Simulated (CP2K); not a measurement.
# PBE/DZVP-MOLOPT-SR-GTH (core potential) run of BF (SMILES [B]F)

Aim: the energy change on altering one bond length of BF at PBE/DZVP-MOLOPT-SR-GTH (core potential), from 2 runs. 

Program for the calculation: CP2K 2026.2.

## (1) Starting point

The species is BF (2 atoms), meant as a singlet with charge 0. SMILES: `[B]F`. The coordinates come from a PBE0-D4/def2-TZVP relaxation.

Bond lengths: B1–F2 1.263 Å.

## (2) A single-point energy at PBE/DZVP-MOLOPT-SR-GTH (core potential)

The input, molecule.xyz:

```xyz
2

B      0.000000     0.000000    -0.009350
F      0.000000     0.000000     1.253740
```

The input, run.inp:

```
&GLOBAL
  PROJECT run
  RUN_TYPE ENERGY
  PRINT_LEVEL MEDIUM
&END GLOBAL

&FORCE_EVAL
  METHOD QS
  &DFT
    BASIS_SET_FILE_NAME BASIS_MOLOPT
    POTENTIAL_FILE_NAME GTH_POTENTIALS
    &QS
      METHOD GPW
      EPS_DEFAULT 1.0E-10
    &END QS
    &MGRID
      CUTOFF 400
      REL_CUTOFF 50
      NGRIDS 4
    &END MGRID
    &POISSON
      PERIODIC NONE
      POISSON_SOLVER WAVELET
    &END POISSON
    &SCF
      SCF_GUESS ATOMIC
      EPS_SCF 1.0E-06
      MAX_SCF 80
      ADDED_MOS 10
      &DIAGONALIZATION
        ALGORITHM STANDARD
      &END DIAGONALIZATION
      &MIXING
        METHOD PULAY_MIXING
        ALPHA 0.2
        NBUFFER 4
      &END MIXING
    &END SCF
    &XC
      &XC_FUNCTIONAL PBE
      &END XC_FUNCTIONAL
    &END XC
    &PRINT
      &MOMENTS
        PERIODIC F
        REFERENCE COM
        MAX_MOMENT 1
      &END MOMENTS
      &MO ON
        ENERGIES T
        OCCUPATION_NUMBERS T
        NDIGITS 6
        &EACH
          QS_SCF 0
        &END EACH
        ADD_LAST NUMERIC
      &END MO
      &HIRSHFELD OFF
      &END HIRSHFELD
    &END PRINT
  &END DFT
  &SUBSYS
    &CELL
      ABC 11.3 11.3 11.3
      PERIODIC NONE
    &END CELL
    &TOPOLOGY
      COORD_FILE_NAME molecule.xyz
      COORD_FILE_FORMAT XYZ
      &CENTER_COORDINATES
      &END CENTER_COORDINATES
    &END TOPOLOGY
    &KIND B
      BASIS_SET DZVP-MOLOPT-SR-GTH-q3
      POTENTIAL GTH-PBE-q3
    &END KIND
    &KIND F
      BASIS_SET DZVP-MOLOPT-SR-GTH-q7
      POTENTIAL GTH-PBE-q7
    &END KIND
  &END SUBSYS
&END FORCE_EVAL
```

Run with:

```console
$ OMP_NUM_THREADS=1 cp2k.psmp run.inp > run.out
```

Standard output:

```text
CP2K| version string:                                       CP2K version 2026.2
[...]
 GLOBAL| Method name                                                        CP2K
[...]
 GLOBAL| Run type                                                         ENERGY
[...]
 DFT| Spin restricted Kohn-Sham (RKS) calculation                            RKS
 DFT| Multiplicity                                                             1
[...]
 DFT| Charge                                                                   0
[...]
 FUNCTIONAL| PBE:
 QS| Method:                                                                 GPW
[...]
 QS| Density cutoff [a.u.]:                                                200.0
[...]
 QS| Relative density cutoff [a.u.]:                                        25.0
[...]
                             - Atoms:                                          2
[...]
                             - Spherical basis functions:                     26
[...]
 Number of electrons:                                                         10
[...]
     1 NoMix/Diag. 0.20E+00    2.6     0.58961740       -26.9232912512 -2.69E+01
[...]
    14 Pulay/Diag. 0.20E+00    2.4     0.00000072       -27.0140004206 -2.28E-06
  *** SCF run converged in    14 steps ***
[...]
  Overlap energy of the core charge distribution:               0.00000352265293
  Self energy of the core charge distribution:                -70.37187170605786
  Core Hamiltonian energy:                                     19.91502152443616
  Hartree energy:                                              29.04573727934285
  Exchange-correlation energy:                                 -5.60289104093292
  Total energy:                                               -27.01400042055884
[...]
                     Mulliken Population Analysis
 #  Atom  Element  Kind  Atomic population                           Net charge
       1     B        1          3.015725                             -0.015725
       2     F        2          6.984275                              0.015725
 # Total charge                             10.000000                  0.000000
[...]
  Dipole moment [Debye]
    X= -0.8266246E-06 Y= -0.8266246E-06 Z=  0.9643302E+00  Total=      0.9643302
 ENERGY| Total FORCE_EVAL ( QS ) energy [hartree]            -27.014000420558837
[...]
```

It took 35 s on 1 thread of Arm Neoverse V1, shared host; peak memory 1.3 GiB.

## (3) The distorted shape at the same level

The input, mol.inp:

```
&GLOBAL
    PROJECT mol
    RUN_TYPE ENERGY
    PRINT_LEVEL MEDIUM
&END GLOBAL
&FORCE_EVAL
    METHOD QS
    &DFT
        BASIS_SET_FILE_NAME BASIS_MOLOPT
        POTENTIAL_FILE_NAME GTH_POTENTIALS
        &QS
            METHOD GPW
            EPS_DEFAULT 1.0E-10
        &END QS
        &MGRID
            CUTOFF 400
            REL_CUTOFF 50
            NGRIDS 4
        &END MGRID
        &POISSON
            PERIODIC NONE
            POISSON_SOLVER WAVELET
        &END POISSON
        &SCF
            SCF_GUESS ATOMIC
            EPS_SCF 1.0E-06
            MAX_SCF 150
            ADDED_MOS 5
            &DIAGONALIZATION
                ALGORITHM STANDARD
            &END DIAGONALIZATION
            &MIXING
                METHOD PULAY_MIXING
                ALPHA 0.4
                NBUFFER 4
            &END MIXING
        &END SCF
        &XC
            &XC_FUNCTIONAL PBE
            &END XC_FUNCTIONAL
        &END XC
        &PRINT
            &MOMENTS
                PERIODIC F
                REFERENCE COM
                MAX_MOMENT 1
            &END MOMENTS
            &MO ON
                ENERGIES T
                OCCUPATION_NUMBERS T
                NDIGITS 6
                &EACH
                    QS_SCF 0
                &END EACH
                ADD_LAST NUMERIC
            &END MO
            &HIRSHFELD OFF
            &END HIRSHFELD
        &END PRINT
    &END DFT
    &SUBSYS
        &CELL
            ABC 11.5 11.5 11.5
            PERIODIC NONE
        &END CELL
        &COORD
            B      0.000000     0.000000    -0.198860
            F      0.000000     0.000000     1.253740
        &END COORD
        &TOPOLOGY
            &CENTER_COORDINATES
            &END CENTER_COORDINATES
        &END TOPOLOGY
        &KIND B
            BASIS_SET DZVP-MOLOPT-SR-GTH-q3
            POTENTIAL GTH-PBE-q3
        &END KIND
        &KIND F
            BASIS_SET DZVP-MOLOPT-SR-GTH-q7
            POTENTIAL GTH-PBE-q7
        &END KIND
    &END SUBSYS
&END FORCE_EVAL
```

Run with:

```console
$ OMP_NUM_THREADS=1 cp2k.psmp -i mol.inp > mol.out 2>&1
```

Standard output:

```text
CP2K| version string:                                       CP2K version 2026.2
[...]
 GLOBAL| Method name                                                        CP2K
[...]
 GLOBAL| Run type                                                         ENERGY
[...]
 DFT| Spin restricted Kohn-Sham (RKS) calculation                            RKS
 DFT| Multiplicity                                                             1
[...]
 DFT| Charge                                                                   0
[...]
 FUNCTIONAL| PBE:
 QS| Method:                                                                 GPW
[...]
 QS| Density cutoff [a.u.]:                                                200.0
[...]
 QS| Relative density cutoff [a.u.]:                                        25.0
[...]
                             - Atoms:                                          2
[...]
                             - Spherical basis functions:                     26
[...]
 Number of electrons:                                                         10
[...]
     1 NoMix/Diag. 0.40E+00    2.9     0.52638779       -26.8803619642 -2.69E+01
[...]
    15 Pulay/Diag. 0.40E+00    2.7     0.00000076       -27.0001357690 -6.58E-06
  *** SCF run converged in    15 steps ***
[...]
  Overlap energy of the core charge distribution:               0.00000004258797
  Self energy of the core charge distribution:                -70.37187170605786
  Core Hamiltonian energy:                                     19.62319523369147
  Hartree energy:                                              29.27619403630466
  Exchange-correlation energy:                                 -5.52765337553928
  Total energy:                                               -27.00013576901305
[...]
                     Mulliken Population Analysis
 #  Atom  Element  Kind  Atomic population                           Net charge
       1     B        1          2.827621                              0.172379
       2     F        2          7.172379                             -0.172379
 # Total charge                             10.000000                 -0.000000
[...]
  Dipole moment [Debye]
    X=  0.1259377E-06 Y=  0.1259377E-06 Z= -0.2525257E-01  Total=      0.0252526
 ENERGY| Total FORCE_EVAL ( QS ) energy [hartree]            -27.000135769013045
[...]
```

Run time: 44 s. Hardware: 1 thread of Arm Neoverse V1, shared host; peak memory 1.5 GiB.

## (4) What came out

At PBE/DZVP-MOLOPT-SR-GTH (core potential):

| quantity | value |
| --- | --- |
| first shape: total energy | -27.01400 Eh |
| first shape: dipole moment | 0.96 D |
| first shape: HOMO energy | -6.44 eV |
| first shape: LUMO energy | -1.79 eV |
| first shape: HOMO–LUMO gap | 4.65 eV |
| distorted shape: total energy | -27.00014 Eh |
| distorted shape: dipole moment | 0.03 D |
| distorted shape: HOMO energy | -7.16 eV |
| distorted shape: LUMO energy | -2.72 eV |
| distorted shape: HOMO–LUMO gap | 4.44 eV |
| energy change with the B1–F2 bond stretched from 1.263 to 1.453 Å | 0.377 eV |

**Reading.** With the B1–F2 bond stretched from 1.263 to 1.453 Å the energy rises by 0.38 eV (8.7 kcal/mol). The first shape isn't relaxed at this level, so the change isn't measured from a minimum.
